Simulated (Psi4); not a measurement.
# SiN2H5 (SMILES N[SiH]N): UBHLYP/def2-SVPD

Aim: the vertical electron affinity of SiN2H5 at UBHLYP/def2-SVPD, from 2 runs. 

The calculation is run with Psi4 1.11.

4 further runs of the same task are left out: 4 set aside as unsound or not needed.

## 1. The structure to begin with

SiN2H5 has 8 atoms, charge 0, and is taken as a doublet. SMILES: `N[SiH]N`. The coordinates come from a PBE0-D4/def2-TZVP relaxation. This is one conformer, not always the lowest.

Bond lengths: N1–Si2 1.713 Å, Si2–N3 1.720 Å, N1–H4 1.008 Å, N1–H5 1.005 Å, Si2–H6 1.504 Å, N3–H7 1.008 Å, N3–H8 1.008 Å. Angles: N1–Si2–N3 106.1°, N1–Si2–H6 117.2°, N3–Si2–H6 103.6°, Si2–N1–H4 122.2°, Si2–N1–H5 121.8°, Si2–N3–H7 120.2°, Si2–N3–H8 119.6°, H4–N1–H5 112.8°, H7–N3–H8 111.5°.

## 2. Energy and gradient at UBHLYP/def2-SVPD

Contents of input.json:

```json
{
 "schema_name": "qcschema_input",
 "schema_version": 1,
 "molecule": {
  "schema_name": "qcschema_molecule",
  "schema_version": 2,
  "symbols": ["N", "Si", "N", "H", "H", "H", "H", "H"],
  "geometry": [-1.94074873, 1.17559862, -1.45187658, 0.99720848, 1.09585218, -0.09580911, 1.49193878, -1.98912572, 0.80332258, -3.43533312, 0.27306543, -0.68899415, -2.45021889, 2.54999643, -2.65846671, 1.3537998, 2.55887815, 2.31510348, 1.38101185, -3.39016867, -0.48225811, 2.7758187, -2.38199978, 2.15334292],
  "molecular_charge": 0,
  "molecular_multiplicity": 2,
  "fix_symmetry": "c1",
  "fix_com": true,
  "fix_orientation": true
 },
 "driver": "gradient",
 "model": {
  "method": "bhhlyp",
  "basis": "def2-SVPD"
 },
 "keywords": {
  "reference": "uks",
  "puream": true,
  "e_convergence": 1e-09,
  "d_convergence": 1e-08,
  "scf_type": "pk",
  "dft_radial_points": 99,
  "dft_spherical_points": 590,
  "maxiter": 100,
  "scf_properties": ["LOWDIN_CHARGES", "QUADRUPOLE", "MAYER_INDICES"]
 }
}
```

On the command line:

```console
$ psi4 --qcschema input.json -n 1 --memory 2200MB
```

stdout, shortened:

```text
[...]
  Running in c1 symmetry.
[...]
  Nuclear repulsion =  111.028710903504304
[...]
  Multiplicity = 2
[...]
  Nalpha       = 17
  Nbeta        = 16
[...]
    Number of basis functions: 104
[...]
   @UKS iter   1:  -401.48889537393632   -3.12963e-01   7.73464e-03 DIIS/ADIIS
[...]
   @UKS iter  13:  -401.77848005973425   -3.46745e-12   2.55279e-09 DIIS
[...]
   @S^2 Observed:                7.532019965E-01
[...]
    Orbital Energies [Eh]
    ---------------------
    Alpha Occupied:
       1A    -67.146419     2A    -14.789298     3A    -14.783198
       4A     -5.616260     5A     -3.886802     6A     -3.882470
       7A     -3.881446     8A     -0.968323     9A     -0.942335
      10A     -0.608730    11A     -0.570262    12A     -0.562385
      13A     -0.481892    14A     -0.432508    15A     -0.368304
      16A     -0.328445    17A     -0.222562
    Alpha Virtual:
      18A      0.042325    19A      0.054277    20A      0.087237
      21A      0.110999    22A      0.118559    23A      0.126561
      24A      0.135815    25A      0.153669    26A      0.166805
[...]
  @UKS Final Energy:  -401.77848005973425
   => Energetics <=
    Nuclear Repulsion Energy =            111.0287109035043045
    One-Electron Energy =                -773.4684119132508613
    Two-Electron Energy =                 279.5508045060072959
    DFT Exchange-Correlation Energy =     -18.8895835559949212
    Empirical Dispersion Energy =           0.0000000000000000
    VV10 Nonlocal Energy =                  0.0000000000000000
    Total Energy =                       -401.7784800597342496
[...]
 Multipole Moments:
 ------------------------------------------------------------------------------------
     Multipole            Electronic (a.u.)      Nuclear  (a.u.)        Total (a.u.)
 ------------------------------------------------------------------------------------
 L = 1.  Multiply by 2.5417464519 to convert [e a0] to [Debye]
 Dipole X            :        -10.6114643           10.4443274           -0.1671369
 Dipole Y            :         -9.5576259            9.2570124           -0.3006135
 Dipole Z            :          5.1710643           -5.2424781           -0.0714138
 Magnitude           :                                                    0.3512879
 L = 2.  Multiply by 1.3450342976 to convert [e a0^2] to [Debye ang]
 Quadrupole XX       :       -103.3908158           85.1188786          -18.2719372
 Quadrupole XY       :         34.1410122          -36.4610381           -2.3200260
[...]
  -Total Gradient:
     Atom            X                  Y                   Z
    ------   -----------------  -----------------  -----------------
       1        0.007694241976    -0.002356276504     0.002795149001
       2       -0.005208577499    -0.005331918467    -0.004106498608
       3       -0.004169065670     0.006717577491    -0.000738070845
       4       -0.001697028875    -0.000811992293     0.001695461002
       5        0.000292486569     0.002003845449    -0.001424788148
       6        0.000642203639     0.000646120293     0.002422325546
       7        0.000362947584    -0.001237711421    -0.002615653961
       8        0.002088533878     0.000372363041     0.001968418134
[...]
```

The result, in JSON:

```text
{
 "driver": "gradient",
 "model": {
  "method": "bhhlyp",
  "basis": "def2-SVPD"
 },
 "success": true,
 "return_result": [0.00769424197558316, -0.0023562765039325632, 0.002795149001401376, -0.005208577498559477, -0.005331918467031994, -0.004106498608286477, -0.004169065670407479, 0.006717577490548091, -0.0007380708454091129, -0.001697028874852402, -0.0008119922932856433, 0.0016954610019781907, 0.0002924865686647071, 0.002003845448677377, -0.0014247881475803748, 0.0006422036392234876, 0.0006461202930876583, 0.0024223255458404314, 0.00036294758414485984, -0.001237711421090304, -0.0026156539606400353, 0.0020885338782871687, 0.0003723630414080581, 0.001968418133728389],
 "properties": {
  "calcinfo_nbasis": 104,
  "calcinfo_nmo": 104,
  "calcinfo_nalpha": 17,
  "calcinfo_nbeta": 16,
  "calcinfo_natom": 8,
  "nuclear_repulsion_energy": 111.0287109035043,
  "return_energy": -401.77848005973425,
  "return_gradient": [0.00769424197558316, -0.0023562765039325632, 0.002795149001401376, -0.005208577498559477, -0.005331918467031994, -0.004106498608286477, -0.004169065670407479, 0.006717577490548091, -0.0007380708454091129, -0.001697028874852402, -0.0008119922932856433, 0.0016954610019781907, 0.0002924865686647071, 0.002003845448677377, -0.0014247881475803748, 0.0006422036392234876, 0.0006461202930876583, 0.0024223255458404314, 0.00036294758414485984, -0.001237711421090304, -0.0026156539606400353, 0.0020885338782871687, 0.0003723630414080581, 0.001968418133728389],
  "scf_one_electron_energy": -773.4684119132509,
  "scf_two_electron_energy": 279.5508045060073,
  "scf_xc_energy": -18.88958355599492,
  "scf_dipole_moment": [-0.16713693439313282, -0.3006134990590965, -0.07141376640560182],
  "scf_total_energy": -401.77848005973425,
  "scf_total_gradient": [0.00769424197558316, -0.0023562765039325632, 0.002795149001401376, -0.005208577498559477, -0.005331918467031994, -0.004106498608286477, -0.004169065670407479, 0.006717577490548091, -0.0007380708454091129, -0.001697028874852402, -0.0008119922932856433, 0.0016954610019781907, 0.0002924865686647071, 0.002003845448677377, -0.0014247881475803748, 0.0006422036392234876, 0.0006461202930876583, 0.0024223255458404314, 0.00036294758414485984, -0.001237711421090304, -0.0026156539606400353, 0.0020885338782871687, 0.0003723630414080581, 0.001968418133728389],
  "scf_iterations": 13
 }
}
```

It took 41 s on 1 thread of AMD EPYC 7R43 (Zen 3), shared host; peak memory 1.1 GiB.

## 3. The singlet anion

Contents of calc.in:

```
memory 2200 MB

molecule molecule1 {
  -1 1
  N     -1.027000     0.622100    -0.768300
  Si     0.527700     0.579900    -0.050700
  N      0.789500    -1.052600     0.425100
  H     -1.817900     0.144500    -0.364600
  H     -1.296600     1.349400    -1.406800
  H      0.716400     1.354100     1.225100
  H      0.730800    -1.794000    -0.255200
  H      1.468900    -1.260500     1.139500
  units angstrom
  symmetry c1
}

set basis def2-SVPD
set puream true
set e_convergence 1e-09
set d_convergence 1e-08
set scf_type pk
set dft_radial_points 99
set dft_spherical_points 590

energy_value, wavefunction = gradient("bhhlyp", return_wfn=True)
oeprop(wavefunction, "MAYER_INDICES", "LOWDIN_CHARGES", "WIBERG_LOWDIN_INDICES")
print_variables()
```

On the command line:

```console
$ psi4 -n 1 calc.in calc.out
```

calc.out, shortened:

```text
[...]
  Running in c1 symmetry.
[...]
  Nuclear repulsion =  111.028710907775093
[...]
  Multiplicity = 1
[...]
  Nalpha       = 17
  Nbeta        = 17
[...]
    Number of basis functions: 104
[...]
   @RKS iter   1:  -401.35809624358961   -1.82164e-01   8.59003e-03 DIIS/ADIIS
[...]
   @RKS iter  12:  -401.76312717696646   -1.89289e-11   8.05160e-09 DIIS
[...]
  @RKS Final Energy:  -401.76312717696646
   => Energetics <=
    Nuclear Repulsion Energy =            111.0287109077750927
    One-Electron Energy =                -780.5472306794982842
    Two-Electron Energy =                 286.7644945766165847
    DFT Exchange-Correlation Energy =     -19.0091019818598959
    Empirical Dispersion Energy =           0.0000000000000000
    VV10 Nonlocal Energy =                  0.0000000000000000
    Total Energy =                       -401.7631271769664636
[...]
 Multipole Moments:
 ------------------------------------------------------------------------------------
     Multipole            Electronic (a.u.)      Nuclear  (a.u.)        Total (a.u.)
 ------------------------------------------------------------------------------------
 L = 1.  Multiply by 2.5417464519 to convert [e a0] to [Debye]
 Dipole X            :          0.0140164           -1.0399584           -1.0259420
 Dipole Y            :         -0.3762741           -0.9494806           -1.3257547
 Dipole Z            :         -0.3782433            0.7702429            0.3919996
 Magnitude           :                                                    1.7215825
[...]
  -Total Gradient:
     Atom            X                  Y                   Z
    ------   -----------------  -----------------  -----------------
       1        0.035318327422     0.006344103433    -0.000643777922
       2       -0.063530100929    -0.055117387257     0.046011825151
       3        0.009599599667     0.042122946757    -0.022752297026
       4        0.010377435131     0.000433269336    -0.002340043884
       5       -0.004289316876     0.003886195608    -0.002500554726
       6        0.013852593843     0.008023459733    -0.018546410377
       7       -0.004308393851    -0.005752688996    -0.002130166831
       8        0.002985731387     0.000062282809     0.002898234288
[...]
```

Run time: 26 s. Hardware: 1 thread of AMD EPYC 7R43 (Zen 3), shared host; peak memory 1.1 GiB.

## 4. Outcome

Level: UBHLYP/def2-SVPD.

| quantity | value |
| --- | --- |
| doublet SiN2H5: total energy | -401.77848 Eh |
| doublet SiN2H5: dipole moment | 0.89 D |
| doublet SiN2H5: HOMO energy (highest over α and β) | -6.06 eV |
| doublet SiN2H5: LUMO energy (lowest over α and β) | -0.66 eV |
| doublet SiN2H5: ⟨S²⟩ | 0.753 |
| doublet SiN2H5: largest force on an atom | 0.438 eV/Å |
| singlet anion: total energy | -401.76313 Eh |
| singlet anion: HOMO energy | 1.34 eV |
| singlet anion: LUMO energy | 5.37 eV |
| singlet anion: HOMO–LUMO gap (to an unbound level, set by the basis) | 4.03 eV |
| singlet anion: largest force on an atom | 4.930 eV/Å |
| vertical electron affinity (to the singlet anion) | -0.418 eV |

What this shows: The anion lies 0.42 eV (9.6 kcal/mol) above the neutral: the electron isn't bound at this level, and such a value depends on the basis. The largest force (doublet SiN2H5) is 0.44 eV/Å: the shape isn't a stationary point for this species at this level. The HOMO (singlet anion) lies at positive energy, 1.34 eV; only total energies tell whether the electron is bound.
